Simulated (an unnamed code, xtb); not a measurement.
# CH2F2N2: which of two isomers lies lower

Structure X is `[H]/N=N/C(F)F`, a singlet and structure Y is `NN=C(F)F`, a singlet. Both are isolated molecules in the gas phase, relaxed with B3LYP-D3(BJ)/def2-SVP; the shapes shown needn't be the lowest conformers.

X (Å):

| atom | x (Å) | y (Å) | z (Å) |
| --- | --- | --- | --- |
| C | 0.4304 | 0.6369 | -0.5485 |
| F | 0.1618 | 0.4934 | 0.7588 |
| F | -0.5098 | 1.4301 | -1.0951 |
| N | 0.4809 | -1.6243 | -0.5879 |
| N | 0.4152 | -0.6186 | -1.3001 |
| H | 0.4715 | -2.4404 | -1.2294 |
| H | 1.4268 | 1.1004 | -0.6734 |

Y (Å):

```
atom    x (Å)    y (Å)   z (Å)
   C   1.2804   0.5486  2.4346
   F   2.1034   1.4840  2.8508
   F   1.3159  -0.5027  3.2532
   N  -0.2014  -0.3944  0.9944
   N   0.5744   0.6578  1.4110
   H  -0.5395  -0.9973  1.7477
   H  -0.9727  -0.0439  0.4345
```

Runs give these differences E(Y) − E(X): GFN2-xTB −1.263 eV; HF/STO-3G −0.187 eV (at GFN2-xTB geometries); r2SCAN-D4/def2-SVP −0.463 eV (at GFN2-xTB geometries).

Task: Estimate E(Y) − E(X) at the level CCSD(T)/def2-SVP + ΔMP2/def2-TZVPP.

Result: Calculated at CCSD(T)/def2-SVP + ΔMP2/def2-TZVPP: E(Y) − E(X) = −0.142 eV, so structure Y lies lower.

How the difference moves with the method:

```json
{"level": "GFN2-xTB", "geometry": "GFN2-xTB", "E(Y) − E(X) (eV)": "−1.263", "departure from the last row (eV)": "−1.121", "job, with rough time for the two": "optimisation"}
{"level": "HF/STO-3G", "geometry": "GFN2-xTB", "E(Y) − E(X) (eV)": "−0.187", "departure from the last row (eV)": "−0.045", "job, with rough time for the two": "single point, 1.5 s"}
{"level": "r2SCAN-D4/def2-SVP", "geometry": "GFN2-xTB", "E(Y) − E(X) (eV)": "−0.463", "departure from the last row (eV)": "−0.321", "job, with rough time for the two": "single point, 9.1 s"}
{"level": "B3LYP-D3(BJ)/def2-SVP", "geometry": "B3LYP-D3(BJ)/def2-SVP", "E(Y) − E(X) (eV)": "−0.402", "departure from the last row (eV)": "−0.260", "job, with rough time for the two": "optimisation, 99 s"}
{"level": "HF/def2-SVP", "geometry": "B3LYP-D3(BJ)/def2-SVP", "E(Y) − E(X) (eV)": "−0.126", "departure from the last row (eV)": "+0.016", "job, with rough time for the two": "part of the CCSD(T) run"}
{"level": "MP2/def2-SVP", "geometry": "B3LYP-D3(BJ)/def2-SVP", "E(Y) − E(X) (eV)": "−0.258", "departure from the last row (eV)": "−0.116", "job, with rough time for the two": "part of the CCSD(T) run"}
{"level": "CCSD(T)/def2-SVP", "geometry": "B3LYP-D3(BJ)/def2-SVP", "E(Y) − E(X) (eV)": "−0.140", "departure from the last row (eV)": "+0.002", "job, with rough time for the two": "single point"}
{"level": "CCSD(T)/def2-SVP + ΔMP2/def2-TZVPP", "geometry": "B3LYP-D3(BJ)/def2-SVP", "E(Y) − E(X) (eV)": "−0.142", "departure from the last row (eV)": "", "job, with rough time for the two": "single point, 56 s"}
```

As drawn, Y has 1 N–N, 1 C=N, 1 N–H in place of 1 N=N, 1 C–N, 1 C–H.

The levels shown agree on the order. The largest departure from CCSD(T)/def2-SVP + ΔMP2/def2-TZVPP is that of GFN2-xTB, 1.121 eV. The last row adds to CCSD(T) the change of the MP2 difference between the two basis sets, here −0.002 eV.

With harmonic frequencies from B3LYP-D3(BJ)/def2-SVP (ideal gas, rigid rotor, one conformer each, 298.15 K, 1 atm): the zero-point term adds +0.008 eV; ΔH is −0.131 and ΔG −0.125 eV.

The correlated steps freeze 5 core orbitals. Run with the unnamed code, xtb 6.7.1; the last row on 1 thread of AMD EPYC (Zen 3) on a shared host.
